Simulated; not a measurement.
**One shape, several levels: doublet [AlNH4]−**

We compute a comparison of 6 runs (U-wB97M-V/STO-3G, UCAM-B3LYP/STO-3G, UHSE06/STO-3G, RPA@PBE/STO-3G, UBCCD(T)/STO-3G, UCCSDT(Q)/STO-3G) of doublet [AlNH4]−. 

Program for the calculation: unnamed code.

54 further runs of the same task are left out: 2 that didn't finish, 52 set aside as unsound or not needed.

## 1. The structure to begin with

[AlNH4]− has 6 atoms, charge -1, and is taken as a doublet. As SMILES of the parent species, `[H][Al]([H])[NH2]`. Geometry: a GFN2-xTB relaxation, a rough one for these elements and not checked as a minimum. That shape belongs to the parent species and isn't relaxed for this state.

Bond lengths: Al1–N4 1.775 Å, Al1–H2 1.541 Å, Al1–H3 1.542 Å, N4–H5 1.014 Å, N4–H6 1.014 Å. Angles: Al1–N4–H5 127.0°, Al1–N4–H6 126.7°, H2–Al1–N4 121.7°, H3–Al1–N4 121.7°, H5–N4–H6 106.3°, H2–Al1–H3 116.6°.

## 2. The energy at U-wB97M-V/STO-3G (run 1)

Input file run.yaml:

```yaml
crystal:
  periodic: [false, false, false]
  atoms:
    - symbol: Al
      position_ang: [0.411220, 0.709780, 0.004090]
    - symbol: H
      position_ang: [1.951140, 0.754090, 0.040220]
    - symbol: H
      position_ang: [-0.317540, 2.068550, -0.020570]
    - symbol: N
      position_ang: [-0.477760, -0.827010, -0.006690]
    - symbol: H
      position_ang: [-0.803830, -1.337930, -0.819770]
    - symbol: H
      position_ang: [-0.763230, -1.367490, 0.802720]
basis:
  gaussian:
    orbitals: STO-3G
total_charge: -1
magnetization:
  spin_polarized: true
  initial_magnetization: 1
hamiltonian:
  xc: {name: wB97M-V}
accuracy: high
```

Run with:

```sh
$ dft run run.yaml --threads 1 --pin off --max-ram 2610MiB --events-out events.jsonl --progress --plain --runs-dir runs
```

Standard output:

```text
Warning: RAYON_NUM_THREADS=1 ignored (pool sized by the plan → 1); use --threads N
Functional definition: wB97M-V
  name "wB97M-V"
  parameter omega = 0.3/bohr
  parameter cx = 0.15
  parameter cx01 = 1.007
  parameter cx10 = 0.259
  parameter css00 = 0.443
  parameter css04 = -1.437
  parameter css10 = -4.535
  parameter css20 = -3.390
  parameter css43 = 4.278
  parameter cos00 = 1.000
  parameter cos10 = 1.358
  parameter cos20 = 2.924
  parameter cos21 = -8.812
  parameter cos60 = -1.390
  parameter cos61 = 9.142
  parameter b = 6.0
  parameter c = 0.01
  gx(w, u) = 1 - cx + cx01*u + cx10*w
  gss(w, u) = css00 + css04*u^4 + css10*w + css20*w^2 + css43*w^4*u^3
  gos(w, u) = cos00 + cos10*w + (cos20 + cos21*u)*w^2 + (cos60 + cos61*u)*w^6
  exchange = spin_sum(e_x_unif_sr(omega)*gx(b97_w, b97_u_x)) + cx*exact_x_sr(omega) + exact_x_lr(omega)
  correlation = spin_sum(e_c_pw_mod_same_spin*gss(b97_w, b97_u_same))
      + integral(e_c_pw_mod_opposite_spin*gos(b97_w_opposite, b97_u_opposite)) + vv10(b, c)
312 factors; integrals over basis functions are off by at most 1.4e-8 eV
144 factors; integrals over basis functions are off by at most 8.6e-10 eV
mean field evaluation 1: about -8041.0313 eV, gradient 9.7e0 eV
mean field evaluation 2: about -8042.6753 eV, gradient 4.4e0 eV
mean field evaluation 4: about -8044.0017 eV, gradient 3.1e0 eV
mean field evaluation 8: about -8044.7018 eV, gradient 2.7e-1 eV
mean field evaluation 16: about -8044.7030 eV, gradient 1.5e-5 eV
mean field -8044.70299625 eV, -295.6373822166 hartree, gradient 1.2e-8 eV, S^2 0.752732; 0 other end points of the search recorded, 0 dependent functions left out
reference -8044.70299891 eV, -295.6373823146 hartree; 13, 12 occupied and 5, 6 virtual orbitals, 312 factors
Total energy: -8044.70299891 eV, -295.6373823146 hartree
```

Run time: 16 s. Hardware: 1 thread of Intel Xeon Platinum 8488C (Sapphire Rapids), shared host; peak memory 0.56 GiB.

## 3. A single-point energy at UCAM-B3LYP/STO-3G (run 2)

Input file input.yaml:

```yaml
crystal:
  periodic: [false, false, false]
  atoms:
    - {symbol: Al, position_ang: [0.411220, 0.709780, 0.004090]}
    - {symbol: H, position_ang: [1.951140, 0.754090, 0.040220]}
    - {symbol: H, position_ang: [-0.317540, 2.068550, -0.020570]}
    - {symbol: "N", position_ang: [-0.477760, -0.827010, -0.006690]}
    - {symbol: H, position_ang: [-0.803830, -1.337930, -0.819770]}
    - {symbol: H, position_ang: [-0.763230, -1.367490, 0.802720]}
basis:
  gaussian: {orbitals: STO-3G}
total_charge: -1
magnetization: {spin_polarized: true, initial_magnetization: 1}
hamiltonian: {xc: {name: CAM-B3LYP}}
accuracy: high
```

Run with:

```sh
$ dft run input.yaml --threads 1 --pin off --max-ram 2610MiB --events-out events.jsonl --progress --plain --runs-dir runs
```

Standard output:

```text
Warning: RAYON_NUM_THREADS=1 ignored (pool sized by the plan → 1); use --threads N
Functional definition: CAM-B3LYP
  name "CAM-B3LYP"
  parameter alpha = 0.19
  parameter beta = 0.46
  parameter omega = 0.33/bohr
  parameter ac = 0.81
  exchange = (1 - alpha - beta)*b88_x + beta*b88_x_sr(omega) + alpha*exact_x + beta*exact_x_lr(omega)
  correlation = (1 - ac)*vwn5_c + ac*lyp_c
312 factors; integrals over basis functions are off by at most 1.4e-8 eV
150 factors; integrals over basis functions are off by at most 7.8e-10 eV
mean field evaluation 1: about -8042.8713 eV, gradient 6.9e0 eV
mean field evaluation 2: about -8043.3374 eV, gradient 1.8e0 eV
mean field evaluation 4: about -8043.3651 eV, gradient 1.7e-1 eV
mean field evaluation 8: about -8043.3390 eV, gradient 1.9e-3 eV
mean field evaluation 16: about -8043.3390 eV, gradient 4.9e-7 eV
mean field -8043.33902823 eV, -295.5872573165 hartree, gradient 3.0e-8 eV, S^2 0.753801; 0 other end points of the search recorded, 0 dependent functions left out
reference -8043.33904218 eV, -295.5872578291 hartree; 13, 12 occupied and 5, 6 virtual orbitals, 312 factors
Total energy: -8043.33904218 eV, -295.5872578291 hartree
```

Wall time 2.6 s (1 thread of Intel Xeon Platinum 8488C (Sapphire Rapids), shared host); peak memory 0.17 GiB.

Runs 3 to 5 aren't shown in full; the table further down has their settings and results.

## 4. A single-point energy at UCCSDT(Q)/STO-3G (run 6)

Input file run.yaml:

```yaml
crystal:
  periodic: [false, false, false]
  atoms:
    - {symbol: Al, position_ang: [0.411220, 0.709780, 0.004090]}
    - {symbol: H, position_ang: [1.951140, 0.754090, 0.040220]}
    - {symbol: H, position_ang: [-0.317540, 2.068550, -0.020570]}
    - {symbol: N, position_ang: [-0.477760, -0.827010, -0.006690]}
    - {symbol: H, position_ang: [-0.803830, -1.337930, -0.819770]}
    - {symbol: H, position_ang: [-0.763230, -1.367490, 0.802720]}
basis:
  gaussian:
    orbitals: STO-3G
correlation:
  method: ccsdt_q
  frozen_orbitals: {Al: 5, H: 0, "N": 1}
scf:
  omitted_lower_state_checks: [cluster_reference, increment]
magnetization:
  spin_polarized: true
  initial_magnetization: 1
total_charge: -1
accuracy: high
```

Run with:

```sh
$ dft run run.yaml --threads 1 --pin off --max-ram 2610MiB --events-out events.jsonl --progress --plain --runs-dir runs
```

Standard output:

```text
Warning: RAYON_NUM_THREADS=1 ignored (pool sized by the plan → 1); use --threads N
Functional definition: HF
  name "HF"
  exchange = exact_x
  correlation = 0
these checks for a lower state are left out or cut short: cluster_reference, increment
312 factors; integrals over basis functions are off by at most 1.4e-8 eV
mean field evaluation 1: about -8016.3939 eV, gradient 8.8e0 eV
mean field evaluation 2: about -8016.4921 eV, gradient 8.8e0 eV
mean field evaluation 4: about -8017.3048 eV, gradient 7.7e-1 eV
mean field evaluation 8: about -8017.3068 eV, gradient 7.6e-2 eV
mean field evaluation 16: about -8021.0714 eV, gradient 5.6e-5 eV
mean field -8021.07144265 eV, -294.7689386401 hartree, gradient 1.6e-8 eV, S^2 0.766094; 1 other end points of the search recorded, 0 dependent functions left out
6 core orbitals not correlated: weight in the atoms' cores, before any rotation towards them, 1.000 or more for the frozen orbitals, at most 0.000 for the correlated occupied ones
reference -8021.07144265 eV, -294.7689386401 hartree; 7, 6 occupied and 5, 6 virtual orbitals, 312 factors
second order -1.77715372 eV of doubles, -0.00000000 eV of singles
cycle   1  -2.22346531 eV  change   -4.5e-1 eV  update   5.5e-2
cycle   2  -2.47774809 eV  change   -2.5e-1 eV  update   2.4e-2
cycle   3  -2.49918272 eV  change   -2.1e-2 eV  update   7.3e-3
cycle   4  -2.50411665 eV  change   -4.9e-3 eV  update   3.6e-3
cycle   5  -2.50447607 eV  change   -3.6e-4 eV  update   9.2e-4
cycle   6  -2.50441139 eV  change    6.5e-5 eV  update   3.4e-4
cycle   7  -2.50435234 eV  change    5.9e-5 eV  update   1.3e-4
cycle   8  -2.50436979 eV  change   -1.7e-5 eV  update   4.6e-5
cycle   9  -2.50438441 eV  change   -1.5e-5 eV  update   1.6e-5
cycle  10  -2.50438107 eV  change    3.3e-6 eV  update   4.6e-6
cycle  11  -2.50438030 eV  change    7.8e-7 eV  update   1.7e-6
cycle  12  -2.50437976 eV  change    5.4e-7 eV  update   6.5e-7
cycle  13  -2.50437997 eV  change   -2.2e-7 eV  update   2.6e-7
cycle  14  -2.50438005 eV  change   -7.8e-8 eV  update   1.1e-7
cycle  15  -2.50438005 eV  change    6.6e-9 eV  update   5.4e-8
cycle  16  -2.50438004 eV  change    4.3e-9 eV  update   2.7e-8
cycle  17  -2.50438002 eV  change    2.5e-8 eV  update   1.7e-8
cycle  18  -2.50437959 eV  change    4.3e-7 eV  update   6.8e-8
cycle  19  -2.50437945 eV  change    1.4e-7 eV  update   2.3e-8
cycle  20  -2.50437941 eV  change    3.7e-8 eV  update   8.1e-9
cycle  21  -2.50437940 eV  change    4.2e-9 eV  update   2.9e-9
cycle  22  -2.50437940 eV  change  -4.2e-10 eV  update   1.1e-9
perturbative correction -0.00039856 eV, -0.0000146469 hartree
Total energy: -8023.57622062 eV, -294.8609875325 hartree
Checks for a lower state left out: cluster_reference, increment
```

It took 1.1 s on 1 thread of Intel Xeon Platinum 8488C (Sapphire Rapids), shared host.

## 5. Overview of the runs

| run | level | frozen core orbitals | energy (Eh) | ⟨S²⟩ | wall time |
| --- | --- | --- | --- | --- | --- |
| 1 | U-wB97M-V/STO-3G | – | -295.637382 | 0.753 | 16 s |
| 2 | UCAM-B3LYP/STO-3G | – | -295.587258 | 0.754 | 2.6 s |
| 3 | UHSE06/STO-3G | – | -295.454662 | 0.755 | 1.8 s |
| 4 | RPA@PBE/STO-3G | 6 | -294.912315 | 0.754 | 1.9 s |
| 5 | UBCCD(T)/STO-3G | 6 | -294.860750 | 0.766 | 0.28 s |
| 6 | UCCSDT(Q)/STO-3G | 6 | -294.860988 | 0.766 | 1.1 s |

## 6. Results

| quantity | value |
| --- | --- |
| run 6: total energy | -294.86099 Eh |
| run 6: correlation energy (6 core orbitals frozen) | -92.0 mEh |
| run 6: ⟨S²⟩ of the reference determinant | 0.766 |
| run 6: T1 diagnostic | 0.007 |

In words: Totals of different functionals can't be ranked against each other. In runs 1, 2, 3, 4, 5, 6 the basis is minimal, so the values are rough. All runs together took 23 s, the longest 16 s.
